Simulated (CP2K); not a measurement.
**CH5FSi (SMILES FC[SiH3]): MNDO**

What is the vertical singlet–triplet gap of CH5FSi at MNDO? 

The results are computed with CP2K 2026.2.

2 further runs of the same task are left out: 2 that didn't finish.

**1. The molecule**

CH5FSi has 8 atoms, charge 0, and is taken as a singlet. SMILES: `FC[SiH3]`. The coordinates come from a GFN2-xTB relaxation.

Bond lengths: F1–C2 1.382 Å, C2–Si3 1.917 Å, C2–H4 1.093 Å, C2–H5 1.093 Å, Si3–H6 1.463 Å, Si3–H7 1.461 Å, Si3–H8 1.460 Å. Some angles: F1–C2–Si3 110.1°, F1–C2–H4 106.2°, F1–C2–H5 106.2°, Si3–C2–H4 112.9°, Si3–C2–H5 112.8°, C2–Si3–H6 106.2°, C2–Si3–H7 108.3°, C2–Si3–H8 108.2°, H4–C2–H5 108.3°, H6–Si3–H7 111.4°.

**2. Energy and forces at MNDO**

File molecule.xyz:

```xyz
8

F     -0.724120    -0.503790    -1.691210
C     -0.500560     0.429530    -0.696810
Si     0.498980    -0.361840     0.735160
H     -1.486500     0.782340    -0.382590
H      0.025490     1.261640    -1.172170
H      0.675720     0.688550     1.738610
H      1.782520    -0.813090     0.203740
H     -0.271520    -1.483350     1.265270
```

File gas.inp:

```
&GLOBAL
 PROJECT gas
 RUN_TYPE ENERGY_FORCE
 PRINT_LEVEL MEDIUM
&END GLOBAL

&FORCE_EVAL
 METHOD QS
 &DFT
  CHARGE 0
  MULTIPLICITY 1
  &QS
   METHOD MNDO
   EPS_DEFAULT 1.0E-10
   &SE
    &COULOMB
     CUTOFF [angstrom] 50
     RC_RANGE [angstrom] 0
    &END COULOMB
    &EXCHANGE
     CUTOFF [angstrom] 50
     RC_RANGE [angstrom] 0
    &END EXCHANGE
   &END SE
  &END QS
  &POISSON
   PERIODIC NONE
   POISSON_SOLVER ANALYTIC
  &END POISSON
  # self-consistent field
  &SCF
   SCF_GUESS ATOMIC
   EPS_SCF 1.0E-06
   MAX_SCF 50
   &OT ON
    MINIMIZER DIIS
    PRECONDITIONER FULL_SINGLE_INVERSE
   &END OT
   &OUTER_SCF
    EPS_SCF 1.0E-06
    MAX_SCF 8
   &END OUTER_SCF
  &END SCF
  &PRINT
   &MOMENTS
    PERIODIC F
    REFERENCE COM
    MAX_MOMENT 1
   &END MOMENTS
   &MO_CUBES
    NLUMO 1
    NHOMO -1
    WRITE_CUBE F
   &END MO_CUBES
   &HIRSHFELD OFF
   &END HIRSHFELD
  &END PRINT
 &END DFT
 &SUBSYS
  # box in angstrom
  &CELL
   ABC [angstrom] 11.3 10.7 11.4
   PERIODIC NONE
  &END CELL
  &TOPOLOGY
   COORD_FILE_NAME molecule.xyz
   COORD_FILE_FORMAT XYZ
   &CENTER_COORDINATES
   &END CENTER_COORDINATES
  &END TOPOLOGY
 &END SUBSYS
 &PRINT
  &FORCES ON
  &END FORCES
 &END PRINT
&END FORCE_EVAL
```

The run is started by

```console
$ OMP_NUM_THREADS=1 cp2k.psmp gas.inp > gas.out
```

Output:

```text
CP2K| version string:                                       CP2K version 2026.2
[...]
 GLOBAL| Method name                                                        CP2K
[...]
 GLOBAL| Run type                                                   ENERGY_FORCE
[...]
                             - Atoms:                                          8
[...]
                             - Spherical basis functions:                     17
[...]
 Number of electrons:                                                         20
[...]
     1 OT DIIS     0.80E-01    0.0     0.51857333       -23.9837187103 -2.40E+01
[...]
    10 OT DIIS     0.80E-01    0.0     0.00000058       -28.1500875842 -4.80E-11
  *** SCF run converged in    10 steps ***
  Core-core repulsion energy [eV]:                            983.00534251815952
  Core Hamiltonian energy [eV]:                             -1216.20586953643510
  Two-electron integral energy [eV]:                        -1065.60462366013644
  Electronic energy [eV]:                                   -1749.00818136650332
  Total energy [eV]:                                         -766.00283884834380
  Atomic reference energy [eV]:                               763.78184483699113
  Heat of formation [kcal/mol]:                               -51.21734269110031
[...]
 SE_DIPOLE| Moment [Debye]         -0.64494304      -0.99670948      -1.84008045
 SE_DIPOLE| Derivative [a.u.]       0.00000000       0.00000000       0.00000000
 *** WARNING in qs_scf_post_se.F:140 :: Printing of MO cube files not ***
 *** implemented for Semi-Empirical method.                           ***
 ENERGY| Total FORCE_EVAL ( QS ) energy [hartree]            -28.150087584178927
 FORCES| Atomic forces [hartree/bohr]
 FORCES|   Atom     x               y               z               |f|
 FORCES|      1  4.58424259E-03  1.49753854E-02  1.78247244E-02   2.37275841E-02
 FORCES|      2  1.28993443E-02 -5.63831935E-02 -9.51402910E-03   5.86171847E-02
 FORCES|      3 -2.30380015E-03  3.99594336E-03 -2.09099749E-03   5.06431921E-03
 FORCES|      4 -1.25647009E-02  9.92807212E-03  1.10463821E-02   1.94540711E-02
 FORCES|      5  9.55985170E-03  1.69986752E-02 -5.63094552E-04   1.95105817E-02
 FORCES|      6 -2.91662741E-03 -2.36187294E-02 -2.04926569E-02   3.14054149E-02
 FORCES|      7 -2.66090845E-02  9.91080569E-03  1.32066004E-02   3.13158385E-02
 FORCES|      8  1.73507743E-02  2.41930412E-02 -9.41692877E-03   3.12254889E-02
 FORCES| Sum    -3.05311332E-16 -3.88578059E-16 -3.19189120E-16
 FORCES| Total atomic force                                       5.88293814E-16
[...]
```

Wall time 1.2 s (1 thread of Intel Xeon 6975P-C (Granite Rapids), shared host); peak memory 0.19 GiB.

**3. The triplet at the same level**

molecule.xyz is that of step 2.

File qs.inp:

```
&GLOBAL
    PROJECT_NAME qs
    RUN_TYPE ENERGY_FORCE
    PRINT_LEVEL MEDIUM
&END GLOBAL

&FORCE_EVAL
    METHOD QS
    &DFT
        CHARGE 0
        MULTIPLICITY 3
        UNRESTRICTED_KOHN_SHAM T
        &QS
            METHOD MNDO
            EPS_DEFAULT 1.0E-10
            &SE
                &COULOMB
                    CUTOFF [angstrom] 50
                    RC_RANGE [angstrom] 0
                &END COULOMB
                &EXCHANGE
                    CUTOFF [angstrom] 50
                    RC_RANGE [angstrom] 0
                &END EXCHANGE
            &END SE
        &END QS
        &POISSON
            PERIODIC NONE
            POISSON_SOLVER ANALYTIC
        &END POISSON
        &SCF
            SCF_GUESS ATOMIC
            EPS_SCF 1.0E-06
            MAX_SCF 80
            ADDED_MOS 8
            &DIAGONALIZATION
                ALGORITHM STANDARD
            &END DIAGONALIZATION
            &MIXING
                METHOD DIRECT_P_MIXING
                ALPHA 0.4
            &END MIXING
        &END SCF
        &PRINT
            &MOMENTS
                PERIODIC F
                REFERENCE COM
                MAX_MOMENT 1
            &END MOMENTS
            &MO ON
                ENERGIES T
                OCCUPATION_NUMBERS T
                NDIGITS 6
                &EACH
                    QS_SCF 0
                &END EACH
                ADD_LAST NUMERIC
            &END MO
            &HIRSHFELD OFF
            &END HIRSHFELD
        &END PRINT
    &END DFT
    &SUBSYS
        &CELL
            ABC [angstrom] 11.3 10.7 11.4
            PERIODIC NONE
        &END CELL
        &TOPOLOGY
            COORD_FILE_NAME molecule.xyz
            COORD_FILE_FORMAT XYZ
            &CENTER_COORDINATES
            &END CENTER_COORDINATES
        &END TOPOLOGY
    &END SUBSYS
    &PRINT
        &FORCES ON
        &END FORCES
    &END PRINT
&END FORCE_EVAL
```

The run is started by

```console
$ OMP_NUM_THREADS=1 cp2k.psmp qs.inp > qs.out
```

Output:

```text
CP2K| version string:                                       CP2K version 2026.2
[...]
 GLOBAL| Method name                                                        CP2K
[...]
 GLOBAL| Run type                                                   ENERGY_FORCE
[...]
 *** WARNING in qs_environment.F:2210 :: More added MOs requested than     ***
 *** available. The full set of unoccupied MOs will be used. Use           ***
 *** 'ADDED_MOS -1' to always use all available MOs and to get rid of this ***
[...]
                             - Atoms:                                          8
[...]
                             - Spherical basis functions:                     17
[...]
 Number of electrons:                                                         11
[...]
     1 P_Mix/Diag. 0.40E+00    0.0     0.39796662       -23.9022041908 -2.39E+01
[...]
    35 DIIS/Diag.  0.21E-06    0.0     0.00000037       -27.9775348735 -4.43E-12
  *** SCF run converged in    35 steps ***
  Core-core repulsion energy [eV]:                            983.00534251815952
  Core Hamiltonian energy [eV]:                             -1208.82961141207011
  Two-electron integral energy [eV]:                        -1070.96634381999934
  Electronic energy [eV]:                                   -1744.31278332206989
  Total energy [eV]:                                         -761.30744080391037
  Atomic reference energy [eV]:                               763.78184483699113
  Heat of formation [kcal/mol]:                                57.06111708124408
[...]
 SE_DIPOLE| Moment [Debye]          0.53525109      -1.72418271      -0.02623765
 SE_DIPOLE| Derivative [a.u.]       0.00000000       0.00000000       0.00000000
 ENERGY| Total FORCE_EVAL ( QS ) energy [hartree]            -27.977534873534346
 FORCES| Atomic forces [hartree/bohr]
 FORCES|   Atom     x               y               z               |f|
 FORCES|      1  1.87037494E-02  3.45030587E-02  5.66996817E-02   6.89575609E-02
 FORCES|      2 -7.70212469E-02 -1.38677158E-02 -1.55633298E-01   1.74201922E-01
 FORCES|      3  5.22464607E-02 -3.77796803E-02  7.67470647E-02   1.00235268E-01
 FORCES|      4 -7.06141532E-03 -3.70167912E-03  3.17277508E-02   3.27141588E-02
 FORCES|      5  2.91051837E-02  7.79253840E-03  1.28315204E-02   3.27487906E-02
 FORCES|      6 -4.29928984E-03 -1.90979118E-02 -2.03022468E-02   2.82027544E-02
 FORCES|      7 -2.48870365E-02  9.87688635E-03  8.79079865E-03   2.81814764E-02
 FORCES|      8  1.32135947E-02  2.22745036E-02 -1.08612711E-02   2.80841558E-02
 FORCES| Sum     1.94289029E-16 -3.33066907E-16  8.04911693E-16
 FORCES| Total atomic force                                       8.92504692E-16
[...]
```

It took 0.9 s on 1 thread of Intel Xeon 6975P-C (Granite Rapids), shared host; peak memory 0.19 GiB.

**4. Results**

Level: MNDO.

| quantity | value |
| --- | --- |
| singlet: total energy | -28.15009 Eh |
| singlet: dipole moment | 2.19 D |
| singlet: heat of formation at this unrelaxed shape | -51.2 kcal/mol |
| singlet: largest force on an atom | 3.014 eV/Å |
| triplet: total energy | -27.97753 Eh |
| triplet: dipole moment | 1.81 D |
| triplet: HOMO energy (highest over α and β) | -6.40 eV |
| triplet: LUMO energy (lowest over α and β) | -2.88 eV |
| triplet: heat of formation at this unrelaxed shape | 57.1 kcal/mol |
| triplet: largest force on an atom | 8.958 eV/Å |
| vertical energy of the triplet above the singlet | 4.695 eV |

At this shape the triplet lies 4.70 eV (453 kJ/mol) above the singlet. The largest force (singlet) is 3.01 eV/Å: the shape isn't a stationary point for this species at this level.
